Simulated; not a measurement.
# Nudged elastic band run: AlClFH2

Input:

```yaml
crystal:
  periodic: [false, false, false]
  atoms:
    - { symbol: Al, position_ang: [0.341529, 0.0, -0.03363] }
    - { symbol: H, position_ang: [0.325215, 1.0e-06, 2.697878] }
    - { symbol: Cl, position_ang: [1.72436, 0.0, -1.725505] }
    - { symbol: H, position_ang: [-1.216508, 0.0, -0.477586] }
    - { symbol: F, position_ang: [-0.594396, -1.0e-06, 2.483844] }
magnetization:
  spin_polarized: true
  initial_magnetization: 1
basis:
  gaussian: { orbitals: cc-pVDZ }
hamiltonian:
  xc: revpbe
  dispersion: d4
neb:
  order_check: false
  images: 5
  f_tol: 0.2
  max_iterations: 60
  final_atoms:
    - { symbol: Al, position_ang: [-0.33980595, 0.73713362, -0.04865481] }
    - { symbol: H, position_ang: [0.79855122, -0.27484416, 1.66917809] }
    - { symbol: Cl, position_ang: [1.7087404, -0.26204691, -0.12978748] }
    - { symbol: H, position_ang: [-1.51713523, -0.27402083, -0.52994662] }
    - { symbol: F, position_ang: [-0.07015045, 0.07377828, 1.98421182] }
  initial_path:
    images:
      - { positions_ang: [[0.341529, 0.0, -0.03363], [0.325215, 1.0e-06, 2.697878], [1.72436, 0.0, -1.725505], [-1.216508, 0.0, -0.477586], [-0.594396, -1.0e-06, 2.483844]] }
      - { positions_ang: [[0.2222022, 2.0e-08, -0.02125955], [0.22822458, 6.2e-07, 2.40284243], [1.77716055, 2.0e-08, -1.53872698], [-1.27392797, 8.0e-08, -0.56451511], [-0.37345936, -7.5e-07, 2.66666022]] }
      - { positions_ang: [[0.1028754, 5.0e-08, -0.00888909], [0.13123415, 2.5e-07, 2.10780685], [1.8299611, 5.0e-08, -1.35194897], [-1.33134794, 1.6e-07, -0.65144423], [-0.15252271, -5.1e-07, 2.84947644]] }
      - { positions_ang: [[-0.0164514, 7.0e-08, 0.00348136], [0.03424373, -1.3e-07, 1.81277128], [1.88276165, 7.0e-08, -1.16517095], [-1.38876791, 2.4e-07, -0.73837334], [0.06841393, -2.6e-07, 3.03229266]] }
      - { positions_ang: [[-0.12423625, 0.24571125, -0.01389736], [0.28901289, -0.0916148, 1.76490688], [1.82475457, -0.08734892, -0.82004313], [-1.43155701, -0.09134012, -0.66889777], [0.0222258, 0.02459259, 2.68293238]] }
      - { positions_ang: [[-0.2320211, 0.49142243, -0.03127609], [0.54378206, -0.18322948, 1.71704249], [1.76674749, -0.17469792, -0.4749153], [-1.47434612, -0.18268047, -0.59942219], [-0.02396232, 0.04918544, 2.3335721]] }
      - { positions_ang: [[-0.33980595, 0.73713362, -0.04865481], [0.79855122, -0.27484416, 1.66917809], [1.7087404, -0.26204691, -0.12978748], [-1.51713523, -0.27402083, -0.52994662], [-0.07015045, 0.07377828, 1.98421182]] }
```

Run as:

```bash
$ dft run input.yaml --threads 1 --pin off --max-ram 2048MiB --backend cpu --events-out ev --progress --plain --runs-dir out
```

Output, in part (warnings, iteration lines, the closing report on the highest movable image, with atoms numbered from 0):

```
NEB end point (image 0): max|allowed force component| = 9.890e-3 eV/Å (the criterion of neb.relax_end_points is 4.000e-2)
NEB end point (image 6): max|allowed force component| = 1.209e-2 eV/Å (the criterion of neb.relax_end_points is 4.000e-2)
NEB iter   1: max|band force component| = 4.210e1 eV/Å  barrier→ = 4.7674 eV  barrier← = 5.3141 eV  Δτ_max = 0.1993 Å  (200 SCF iters)
NEB iter   2: max|band force component| = 5.850e0 eV/Å  barrier→ = 0.5993 eV  barrier← = 1.1460 eV  Δτ_max = 0.1982 Å  (159 SCF iters)
NEB iter   3: max|band force component| = 6.195e0 eV/Å  barrier→ = 0.6958 eV  barrier← = 1.2425 eV  Δτ_max = 0.0994 Å  (156 SCF iters)
NEB iter   4: max|band force component| = 3.002e0 eV/Å  barrier→ = 0.3959 eV  barrier← = 0.9426 eV  Δτ_max = 0.2000 Å  (147 SCF iters)
NEB iter   5: max|band force component| = 9.912e-1 eV/Å  barrier→ = 0.1788 eV  barrier← = 0.7255 eV  Δτ_max = 0.2000 Å  (161 SCF iters)
NEB iter   6: max|band force component| = 1.145e0 eV/Å  barrier→ = 0.0645 eV  barrier← = 0.6112 eV  Δτ_max = 0.0988 Å  (154 SCF iters)
NEB iter   7: max|band force component| = 1.464e0 eV/Å  barrier→ = 0.0017 eV  barrier← = 0.5484 eV  Δτ_max = 0.0504 Å  (142 SCF iters)
NEB iter   8: max|band force component| = 1.374e0 eV/Å  barrier→ = 0.0000 eV  barrier← = 0.5467 eV  Δτ_max = 0.0504 Å  (139 SCF iters)
NEB iter   9: max|band force component| = 7.940e-1 eV/Å  barrier→ = 0.0000 eV  barrier← = 0.5467 eV  Δτ_max = 0.0503 Å  (139 SCF iters)
NEB iter  10: max|band force component| = 4.091e-1 eV/Å  barrier→ = -0.0843 eV  barrier← = 0.4624 eV  CI = image 1  Δτ_max = 0.1010 Å  (141 SCF iters)
NEB iter  11: max|band force component| = 3.668e-1 eV/Å  barrier→ = -0.0617 eV  barrier← = 0.4850 eV  CI = image 1  Δτ_max = 0.2000 Å  (142 SCF iters)
NEB iter  12: max|band force component| = 2.442e-1 eV/Å  barrier→ = -0.0124 eV  barrier← = 0.5343 eV  CI = image 1  Δτ_max = 0.1952 Å  (147 SCF iters)
NEB iter  13: max|band force component| = 2.893e-1 eV/Å  barrier→ = -0.0083 eV  barrier← = 0.5384 eV  CI = image 1  Δτ_max = 0.1000 Å  (144 SCF iters)
NEB iter  14: max|band force component| = 3.246e-1 eV/Å  barrier→ = -0.0135 eV  barrier← = 0.5332 eV  CI = image 1  Δτ_max = 0.0501 Å  (135 SCF iters)
NEB iter  15: max|band force component| = 6.252e-2 eV/Å  barrier→ = -0.0083 eV  barrier← = 0.5384 eV  CI = image 1  Δτ_max = 0.0000 Å  (266 SCF iters)
Total energy: -21865.02108623 eV, -803.5247042754 hartree
Atom 0 at     0.337142     0.082575    -0.047052 Å, force    -0.018507     0.080615     0.026460 eV/Å
Atom 1 at     0.304180     0.180738     2.696879 Å, force     0.016205     0.012604     0.004362 eV/Å
Atom 2 at     1.727551    -0.079909    -1.724648 Å, force    -0.003359    -0.039851     0.003851 eV/Å
Atom 3 at    -1.220172    -0.071823    -0.468232 Å, force     0.006401    -0.013479    -0.013684 eV/Å
Atom 4 at    -0.568501    -0.111581     2.488054 Å, force    -0.000739    -0.039889    -0.020989 eV/Å
Dipole moment:     0.023570     0.099315     0.580687 e Å
```

It converged. The highest image is an end point: on this band no image between the ends rises above it.

Final band:

| image | path coordinate (Å) | energy (eV) |
| --- | --- | --- |
| 0 | 0.00 | 0.000 |
| 1 | 0.22 | -0.008 |
| 2 | 0.82 | -0.138 |
| 3 | 1.42 | -0.299 |
| 4 | 2.02 | -0.350 |
| 5 | 2.62 | -0.439 |
| 6 | 3.23 | -0.547 |

Run time: 2.7 min on 1 thread of Arm Neoverse V2 (shared host), peak memory 0.13 GiB.
